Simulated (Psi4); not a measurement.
# U-wB97X-D/def2-SVP (density fitting with cc-pvqz-jkfit, sweep point 5) run of CHS (thioformyl radical)

What is the vertical ionisation energy of CHS (thioformyl radical) at U-wB97X-D/def2-SVP (density fitting with cc-pvqz-jkfit, sweep point 5)? 

The calculation is run with Psi4 1.11.

2 further runs of the same task are left out: 2 set aside as unsound or not needed.

### 1 The molecule

CHS: 3 atoms, total charge 0, spin state doublet. As SMILES, `[CH]=S`. The shape is that of a GFN2-xTB optimisation.

Bond lengths: C1–S2 1.564 Å, C1–H3 1.076 Å. Angles: S2–C1–H3 129.0°.

### 2 The energy at U-wB97X-D/def2-SVP (density fitting with cc-pvqz-jkfit, sweep point 5)

File job.dat:

```
memory 1600 mb

molecule {
  0 2
  C     -0.30713719     0.69783806    -0.08673843
  S      2.13769599    -0.44091090     1.12336659
  H     -1.83055880    -0.25692716    -1.03662816
  units bohr
  symmetry c1
}

set globals {
  reference            uks
  puream               true
  scf_type             df
  dft_radial_points    99
  dft_spherical_points 590
  df_basis_scf         cc-pvqz-jkfit
  maxiter              150
}

energy_value, wavefunction = energy("wb97x-d/def2-SVP", return_wfn=True)
```

Launch:

```console
$ psi4 job.dat job.out -n 1
```

job.out:

```text
[...]
  Running in c1 symmetry.
[...]
  Nuclear repulsion =   38.964786257119300
[...]
  Multiplicity = 2
[...]
  Nalpha       = 12
  Nbeta        = 11
[...]
    Number of basis functions: 37
[...]
   @DF-UKS iter   1:  -436.58311815693509   -3.79370e-01   7.32910e-03 ADIIS/DIIS
[...]
   @DF-UKS iter  11:  -436.62907866498966   -2.66508e-08   7.40333e-07 DIIS
[...]
   @S^2 Observed:                7.570768706E-01
[...]
    Orbital Energies [Eh]
    ---------------------
    Alpha Occupied:
       1A    -89.034191     2A    -10.373752     3A     -8.087836
       4A     -6.039774     5A     -6.038458     6A     -6.036084
       7A     -0.916350     8A     -0.681858     9A     -0.521410
      10A     -0.437846    11A     -0.420983    12A     -0.286669
    Alpha Virtual:
      13A     -0.021045    14A      0.165476    15A      0.246379
      16A      0.376316    17A      0.507617    18A      0.536339
      19A      0.567306    20A      0.572619    21A      0.706463
      22A      0.716485    23A      0.727837    24A      0.741174
      25A      0.759963    26A      0.830315    27A      0.896783
[...]
  @DF-UKS Final Energy:  -436.62907866498966
   => Energetics <=
    Nuclear Repulsion Energy =             38.9647862571193002
    One-Electron Energy =                -678.3113527647146839
    Two-Electron Energy =                 225.3731414343980362
    DFT Exchange-Correlation Energy =     -22.6555770942673007
    Empirical Dispersion Energy =          -0.0000764975250285
    VV10 Nonlocal Energy =                  0.0000000000000000
    Total Energy =                       -436.6290786649897200
[...]
 Multipole Moments:
 ------------------------------------------------------------------------------------
     Multipole            Electronic (a.u.)      Nuclear  (a.u.)        Total (a.u.)
 ------------------------------------------------------------------------------------
 L = 1.  Multiply by 2.5417464519 to convert [e a0] to [Debye]
 Dipole X            :          1.4995613           -1.8188300           -0.3192686
 Dipole Y            :         -0.2622923           -0.0661343           -0.3284266
 Dipole Z            :          0.0000000            0.0000000            0.0000000
 Magnitude           :                                                    0.4580355
[...]
```

Wall time 5.7 s (1 thread of Intel Xeon Platinum 8488C (Sapphire Rapids), shared host); peak memory 0.38 GiB.

### 3 The singlet cation, same level

File job.inp:

```
memory 1.6 GB

molecule {
  1 1
  C     -0.30713719     0.69783806    -0.08673843
  S      2.13769599    -0.44091090     1.12336659
  H     -1.83055880    -0.25692716    -1.03662816
  units bohr
  symmetry c1
}

set {
  basis                def2-SVP
  puream               true
  scf_type             df
  dft_radial_points    99
  dft_spherical_points 590
  df_basis_scf         cc-pvqz-jkfit
}

E, wfn = energy('wb97x-d', return_wfn=True)
```

Launch:

```console
$ psi4 job.inp job.out -n 1
```

job.out:

```text
[...]
  Running in c1 symmetry.
[...]
  Nuclear repulsion =   38.964786257119300
[...]
  Multiplicity = 1
[...]
  Nalpha       = 11
  Nbeta        = 11
[...]
    Number of basis functions: 37
[...]
   @DF-RKS iter   1:  -436.28696923683037   -8.32216e-02   4.20399e-03 DIIS/ADIIS
[...]
   @DF-RKS iter   9:  -436.30397257132279   -9.02736e-09   3.37089e-07 DIIS
[...]
    Orbital Energies [Eh]
    ---------------------
    Doubly Occupied:
       1A    -89.394473     2A    -10.722086     3A     -8.443104
       4A     -6.395898     5A     -6.391992     6A     -6.390986
       7A     -1.234295     8A     -0.978543     9A     -0.827315
      10A     -0.724466    11A     -0.721748
[...]
  @DF-RKS Final Energy:  -436.30397257132279
   => Energetics <=
    Nuclear Repulsion Energy =             38.9647862571193002
    One-Electron Energy =                -670.6565601312585159
    Two-Electron Energy =                 217.8324080622619192
    DFT Exchange-Correlation Energy =     -22.4445302619204661
    Empirical Dispersion Energy =          -0.0000764975250285
    VV10 Nonlocal Energy =                  0.0000000000000000
    Total Energy =                       -436.3039725713227881
[...]
 Multipole Moments:
 ------------------------------------------------------------------------------------
     Multipole            Electronic (a.u.)      Nuclear  (a.u.)        Total (a.u.)
 ------------------------------------------------------------------------------------
 L = 1.  Multiply by 2.5417464519 to convert [e a0] to [Debye]
 Dipole X            :          1.0269457           -1.8188300           -0.7918843
 Dipole Y            :         -0.0381202           -0.0661343           -0.1042545
 Dipole Z            :          0.0000000            0.0000000            0.0000000
 Magnitude           :                                                    0.7987175
[...]
```

It took 4.2 s on 1 thread of Intel Xeon Platinum 8488C (Sapphire Rapids), shared host; peak memory 0.38 GiB.

### 4 Summary of results

At U-wB97X-D/def2-SVP (density fitting with cc-pvqz-jkfit, sweep point 5):

| quantity | value |
| --- | --- |
| doublet CHS: total energy | -436.62908 Eh |
| doublet CHS: dipole moment | 1.16 D |
| doublet CHS: HOMO energy (highest over α and β) | -7.80 eV |
| doublet CHS: LUMO energy (lowest over α and β) | -0.57 eV |
| doublet CHS: dispersion energy | -0.20 kJ/mol |
| doublet CHS: ⟨S²⟩ | 0.757 |
| singlet cation: total energy | -436.30397 Eh |
| singlet cation: HOMO energy | -19.64 eV |
| singlet cation: LUMO energy | -9.81 eV |
| singlet cation: HOMO–LUMO gap | 9.83 eV |
| singlet cation: dispersion energy | -0.20 kJ/mol |
| vertical ionisation energy (to the singlet cation) | 8.847 eV |

In words: The vertical ionisation energy comes to 8.85 eV (854 kJ/mol). Only the singlet of the ionised species was computed; a triplet could lie lower.
